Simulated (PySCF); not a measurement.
Isomers of C3H6ClF. Method: PBE0-D3(BJ)/def2-SVP geometry optimisation, gas phase (PySCF). One conformer each; no zero-point energy, no entropy. No frequencies were run at this level. Point groups hold within 0.08 Å.

Problem. Order them by energy at this level, lowest first, and give relative energies in kcal/mol.
A. 2,2-chlorofluoropropane, `C(F)(C)(Cl)C`
B. `[F:1][CH2:2][CH2:3][CH2:4][Cl:5]` with F1–C2–C3–C4 -60°, C2–C3–C4–Cl5 -66°

Solution. A (0.0), B (8.1).

```
    SMILES      E (Eh)  E rel (kcal/mol)  dipole (D)  point group     A, B, C (MHz)
CC(C)(F)Cl  -677.29387               0.0        2.30           Cs  4865, 3156, 3035
    FCCCCl  -677.28092               8.1        2.05           C1  7673, 2022, 1889
```

Problem. How do the relative energies change in single points at PBE/pcSseg-2 (no added dispersion term) on the same geometries?

Solution. 
```csv
SMILES,PBE0-D3(BJ)/def2-SVP (kcal/mol),PBE/pcSseg-2 (kcal/mol),shift
CC(C)(F)Cl,0.0,0.0,0.0
FCCCCl,8.1,7.7,-0.4
```

Each column counts from its own lowest isomer. The order is unchanged; the largest shift is 0.4 kcal/mol.

Problem. As an exercise, what shares would exp(−E/RT) give at 2000 K from these electronic energies alone (no entropy, no degeneracies)?

Solution. RT = 3.974 kcal/mol: CC(C)(F)Cl 88.5 %, FCCCCl 11.5 %.

Wall time of the runs with 11 atoms in the input: PBE0-D3(BJ)/def2-SVP geometry optimisation (2 runs), 14 to 27 s each; PBE/pcSseg-2 NMR shielding (2 runs), 40 s each. They ran on one thread (processor not recorded). Each time covers all that its run computed.
